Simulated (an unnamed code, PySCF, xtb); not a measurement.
Stretching the C2–S3 bond in COS (SMILES O=C=S) (multiplicity 1 held, fragments rigid). Energies count from the point at 1.562 Å.
Geometry at that point (charge 0, multiplicity 1):
```xyz
3

O      0.000     0.000    -1.680
C      0.000     0.000    -0.525
S      0.000     0.000     1.037
```

| level | energy at R = 4.999 Å (kcal/mol) | cost |
|---|---|---|
| GFN2-xTB | 115.53 | - |
| R-HF/STO-3G | 91.07 | - |
| R-HF/3-21G | 62.81 | - |
| R-HF/6-31G* | 83.30 | - |
| R-HF/cc-pV(T+d)Z | 88.43 | - |
| U-HF/cc-pV(T+d)Z | 46.39 | - |
| R-PBE/cc-pV(T+d)Z | 131.76 | ×1 |
| U-PBE/cc-pV(T+d)Z | 100.01 | - |
| R-r2SCAN/cc-pV(T+d)Z | 134.84 | ×1 |
| U-r2SCAN/cc-pV(T+d)Z | 95.89 | - |
| R-B3LYP/6-31G* | 115.09 | - |
| R-B3LYP/cc-pV(T+d)Z | 117.30 | ×1 |
| U-B3LYP/cc-pV(T+d)Z | 86.98 | - |
| R-wB97X-V/cc-pV(T+d)Z | 114.57 | ×3 |
| U-wB97X-V/cc-pV(T+d)Z | 86.63 | - |
| R-MP2/6-31G* | 113.35 | - |
| R-MP2/cc-pV(T+d)Z | 120.76 | - |
| U-MP2/cc-pV(T+d)Z | 93.47 | - |
| R-SCS-MP2/cc-pV(T+d)Z | 110.93 | - |
| U-SCS-MP2/cc-pV(T+d)Z | 85.79 | - |
| R-CCSD/cc-pV(T+d)Z | 98.45 | - |
| R-CCSD(T)/cc-pV(T+d)Z | 101.34 | ×5 |
| CASSCF(6,5)/cc-pV(T+d)Z | 80.15 | - |
| SC-NEVPT2 on CASSCF(6,5)/cc-pV(T+d)Z | 104.26 | - |
| FIC-NEVPT4(SD) on CASSCF(6,5)/cc-pV(T+d)Z | 103.37 | - |
| FIC-MRCISD on CASSCF(6,5)/cc-pV(T+d)Z | 100.66 | - |
| FIC-MRCISD+Q on CASSCF(6,5)/cc-pV(T+d)Z | 103.32 | - |

The rows run from 46.39 (U-HF/cc-pV(T+d)Z) to 134.84 kcal/mol (R-r2SCAN/cc-pV(T+d)Z). In cc-pV(T+d)Z the value moves R-HF 88.43, R-MP2 120.76, R-CCSD 98.45, R-CCSD(T) 101.34, a shift of 12.91 from R-HF to R-CCSD(T). At 4.999 Å R-CCSD and R-CCSD(T) rest on a poor closed-shell reference (largest doubles amplitude 0.24, against 0.07 at 1.562 Å); so far out, restricted coupled cluster can end too high or turn over, a failure of the method, and its values should not be read as the bond's true energy. The singlet curve also leads to CO and an excited S(¹D) atom, not to ground-state S(³P). The 4 U-functionals in cc-pV(T+d)Z without D3 or D4 span 13.38, from U-wB97X-V to U-PBE.

R- and RO- levels are restricted; in cc, def2 and unpolarised 6-31G sets they are followed outwards from rest. Unrestricted levels (U-) break spin symmetry where that is lower. Active spaces are followed from a long bond inwards. Levels need not reach the same state.

Frozen-core correlation. Rows in 3-21G, 6-31G*, STO-3G carry no dispersion term and start afresh at each structure (6-31G* with six Cartesian d functions). MP2/6-31G* freezes PySCF's default core.

Doubts at one or more of the structures used: a restricted determinant that unrestricted orbitals would lower (R-HF/STO-3G, R-HF/3-21G, R-HF/6-31G*, R-HF/cc-pV(T+d)Z, R-PBE/cc-pV(T+d)Z, R-r2SCAN/cc-pV(T+d)Z, R-B3LYP/6-31G*, R-B3LYP/cc-pV(T+d)Z, R-wB97X-V/cc-pV(T+d)Z, R-MP2/6-31G*, R-MP2/cc-pV(T+d)Z, R-SCS-MP2/cc-pV(T+d)Z, R-CCSD/cc-pV(T+d)Z, R-CCSD(T)/cc-pV(T+d)Z); a spin-contaminated determinant (U-HF/cc-pV(T+d)Z, U-PBE/cc-pV(T+d)Z, U-r2SCAN/cc-pV(T+d)Z, U-B3LYP/cc-pV(T+d)Z, U-wB97X-V/cc-pV(T+d)Z, U-MP2/cc-pV(T+d)Z, U-SCS-MP2/cc-pV(T+d)Z).

Run with the unnamed code (Gaussian orbitals); PySCF for 3-21G rows, 6-31G* rows, STO-3G rows; xtb for the GFN methods.  The GFN methods have no spin term and hold the electronic entropy of 300 K.

Costs are rough ratios of core time to R-PBE/cc-pV(T+d)Z (about 1.2 s over the structures, on one shared machine); a dash marks a level with no comparable run of its own.

The unnamed code is a program for electronic structure.
